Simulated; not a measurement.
Input (B3LYP-D3(BJ)/def2-TZVP):

Input:
```yaml
crystal:
  periodic: [false, false, false]
  atoms:
    - {symbol: C, position_ang: [-0.05186009, -0.09469016, 1.19835016]}
    - {symbol: N, position_ang: [-0.03592208, 0.71267358, -0.00340154]}
    - {symbol: C, position_ang: [-0.07718669, -0.08520333, -1.21091028]}
    - {symbol: H, position_ang: [0.77362159, -0.82221998, 1.25097945]}
    - {symbol: H, position_ang: [0.00159903, 0.55901057, 2.06701720]}
    - {symbol: H, position_ang: [-0.99258771, -0.64486027, 1.23404286]}
    - {symbol: H, position_ang: [0.79762310, 1.29397918, -0.00976008]}
    - {symbol: H, position_ang: [0.74426792, -0.81546424, -1.28420465]}
    - {symbol: H, position_ang: [-0.03679434, 0.57466581, -2.07553026]}
    - {symbol: H, position_ang: [-1.02075416, -0.63150186, -1.23347274]}
basis:
  gaussian:
    orbitals: def2-TZVP
hamiltonian:
  xc: b3lyp
  dispersion: d3bj
relax: {f_tol: 0.002, max_steps: 150}
```

End of the output:

```
mean field -3679.56671380 eV, -135.2215826324 hartree, gradient 1.0e-5 eV, S^2 0.000000; 1 other end points of the search recorded, 0 dependent functions left out
the calculation of the forces begins
reference -3679.56695627 eV, -135.2215915430 hartree; 13, 13 occupied and 122, 122 virtual orbitals, 823 factors
Total energy: -3679.79986067 eV, -135.2301506216 hartree
Atom 0 at    -0.048520    -0.093769     1.205743 Å, force    -0.001552    -0.001660     0.000945 eV/Å
Atom 1 at    -0.046694     0.712502    -0.003374 Å, force     0.001658     0.000998     0.000059 eV/Å
Atom 2 at    -0.073084    -0.084395    -1.218404 Å, force    -0.001528    -0.001603    -0.001021 eV/Å
Atom 3 at     0.764466    -0.837794     1.247976 Å, force    -0.000207     0.000753    -0.000489 eV/Å
Atom 4 at     0.030665     0.552238     2.080990 Å, force     0.000470    -0.000196     0.000181 eV/Å
Atom 5 at    -0.993982    -0.637085     1.277776 Å, force     0.000540     0.000291     0.000111 eV/Å
Atom 6 at     0.761778     1.321513    -0.009202 Å, force    -0.000222     0.000599    -0.000039 eV/Å
Atom 7 at     0.738641    -0.828217    -1.282719 Å, force    -0.000190     0.000806     0.000504 eV/Å
Atom 8 at    -0.011272     0.568354    -2.090043 Å, force     0.000406    -0.000226    -0.000154 eV/Å
Atom 9 at    -1.019991    -0.626957    -1.275633 Å, force     0.000627     0.000236    -0.000097 eV/Å
Dipole moment:     0.187434    -0.066289    -0.002156 e Å
```
